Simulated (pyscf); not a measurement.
# Concerted fragmentation: Cl–GeH₂• + H₂ → Cl–GeH: [singlet] + H₂ + H•

Gas phase, doublet surface, charge 0. Bonds broken: Ge1–H3, H5–H6. Bonds formed: H3–H5. PySCF, gas phase, ωB97X-D3(BJ)/def2-SVP geometries.

Transition state (Å):

```xyz
6

Ge     1.0334     1.2870     0.2100
Cl     0.4004     1.4245    -1.8868
H      1.0567    -0.7606     0.3353
H     -0.4345     1.2557     0.8254
H      0.2345    -0.8704     0.2764
H     -1.0747    -1.0862     0.1173
```

One imaginary mode, 1104i cm⁻¹; descent along it reached the two sides named.

| bond | change | reactant side (Å) | saddle | product side |
|---|---|---|---|---|
| Ge1–H3 | breaks | 1.542 | 2.052 | 2.459 |
| H5–H6 | breaks | 0.762 | 1.336 | 3.1 |
| H3–H5 | forms | 3.4 | 0.832 | 0.767 |

Electronic energies relative to the separated reactants (kcal/mol):

```
level                   barrier  reaction energy  reverse barrier
----------------------  -------  ---------------  ---------------
ωB97X-D3(BJ)/def2-TZVP     54.2            +52.0              2.2
PBE/def2-TZVP              46.3            +49.3             -3.0
r²SCAN/def2-TZVP           50.4            +55.2             -4.9
B3LYP-D3(BJ)/def2-TZVP     48.4            +50.5             -2.0
PBE0-D3(BJ)/def2-TZVP      50.5            +52.4             -1.9
M06-2X/def2-TZVP           57.1            +53.8              3.3
ωB97M-D3(BJ)/def2-TZVP     53.1            +50.4              2.7
HF/def2-TZVP               61.0            +47.2             13.8
```

With ωB97M-D3(BJ)/def2-TZVP energies and thermal terms (ideal gas, 1 atm, RRHO with modes under 100 cm⁻¹ raised to 100, one conformer, R ln 2 for chiral ones without a mode under 150 cm⁻¹), in kcal/mol:

```json
[
 {"T (K)": "298", "ΔH‡": "49.2", "ΔG‡": "55.6", "ΔH": "+46.4", "ΔG": "+39.0"},
 {"T (K)": "600", "ΔH‡": "49.5", "ΔG‡": "62.1", "ΔH": "+47.1", "ΔG": "+31.2"},
 {"T (K)": "900", "ΔH‡": "50.2", "ΔG‡": "68.2", "ΔH": "+47.5", "ΔG": "+23.2"},
 {"T (K)": "1200", "ΔH‡": "50.9", "ΔG‡": "74.1", "ΔH": "+47.6", "ΔG": "+15.1"}
]
```

At PBE, r²SCAN, B3LYP-D3(BJ), PBE0-D3(BJ) this geometry lies under the product side: in single points on another level's saddle the reverse barrier vanishes, and the forward threshold there is about the reaction energy. The same reactants have a lower exit, to Cl–GeH₃ + H• (barrier +24.1 kcal/mol at ωB97M-D3(BJ)/def2-TZVP, against +53.1 kcal/mol here). This is the saddle that the search found; another between the same sides may lie lower. Elements up to Kr have no core potential and no relativistic terms here.
